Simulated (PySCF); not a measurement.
Compound: C₃H₇NO₂.
Atom-mapped SMILES: `[CH3:1][CH2:2][CH2:3][N+:4](=[O:5])[O-:6]` (hydrogens: H7, H8, H9 on C1; H10, H11 on C2; H12, H13 on C3)

Geometry (PBE0-D3(BJ)/def2-SVP, Å), atoms numbered from 1 in this order:
```
atom  x, y, z in Å
C1    -1.393    0.284    0.561
C2    -0.422   -0.791    0.099
C3     0.692   -0.267   -0.780
N4     1.598    0.688   -0.056
O5     1.792    0.491    1.121
O6     2.098    1.568   -0.715
H7    -2.211   -0.154    1.150
H8    -1.842    0.817   -0.293
H9    -0.888    1.025    1.199
H10   -0.952   -1.564   -0.481
H11    0.029   -1.298    0.966
H12    0.336    0.283   -1.660
H13    1.360   -1.073   -1.120
```

The closed-shell ground state was solved at several levels (PySCF, density fitting, gas phase, non-relativistic).

```json
{"level": "PBE0/def2-TZVP", "basis functions": "228", "HOMO (eV)": "-8.59", "LUMO (eV)": "-1.70", "gap (eV)": "6.89", "dipole (D)": "3.66"}
{"level": "PBE0/6-31G*", "basis functions": "98", "HOMO (eV)": "-8.27", "LUMO (eV)": "-1.33", "gap (eV)": "6.94", "dipole (D)": "3.53"}
{"level": "PBE0/6-311+G(2d,p)", "basis functions": "204", "HOMO (eV)": "-8.65", "LUMO (eV)": "-1.81", "gap (eV)": "6.84", "dipole (D)": "3.76"}
{"level": "PBE0/def2-SVP", "basis functions": "119", "HOMO (eV)": "-8.41", "LUMO (eV)": "-1.52", "gap (eV)": "6.89", "dipole (D)": "3.56"}
{"level": "PBE0/STO-3G", "basis functions": "37", "HOMO (eV)": "-4.43", "LUMO (eV)": "2.12", "gap (eV)": "6.55", "dipole (D)": "2.63"}
```

Task: What might PBE0/6-31G (68 basis functions) give for the same quantities?

Result: HOMO -8.47 eV, LUMO -1.73 eV, gap 6.74 eV, dipole 3.84 D.

Task: Over all these levels, which gives the widest orbital gap and which the narrowest?

Result: PBE0/6-31G* has the widest, 6.94 eV, and PBE0/STO-3G the narrowest, 6.55 eV. From the narrowest to the widest the HOMO moves by -3.84 eV and the LUMO by -3.45 eV.

Task: How much does the basis alone move the frontier levels among the 6 PBE0 rows (the withheld one included)?

Result: The HOMO by 4.22 eV and the LUMO by 3.93 eV. By rising basis size (HOMO, LUMO in eV): STO-3G -4.43, 2.12; 6-31G -8.47, -1.73; 6-31G* -8.27, -1.33; def2-SVP -8.41, -1.52; 6-311+G(2d,p) -8.65, -1.81; def2-TZVP -8.59, -1.70.

Task: How far do the dipole and the HOMO energy spread over the levels?

Result: The dipole runs from 2.63 to 3.84 D (mean 3.50 D) and the HOMO from -8.65 to -4.43 eV.

One conformer stands for the species.

Wall time of the runs with 13 atoms in the input: PBE0/STO-3G NMR shielding, 2.8 s; PBE0/6-31G NMR shielding, 5.6 s; PBE0/6-31G* NMR shielding, 7.7 s; PBE0/def2-SVP NMR shielding, 9 s; PBE0/6-311+G(2d,p) NMR shielding, 20 s; PBE0/def2-TZVP NMR shielding, 24 s. They ran on one thread of Arm Neoverse V1. This isn't a like-for-like benchmark. The hosts were shared with other jobs.
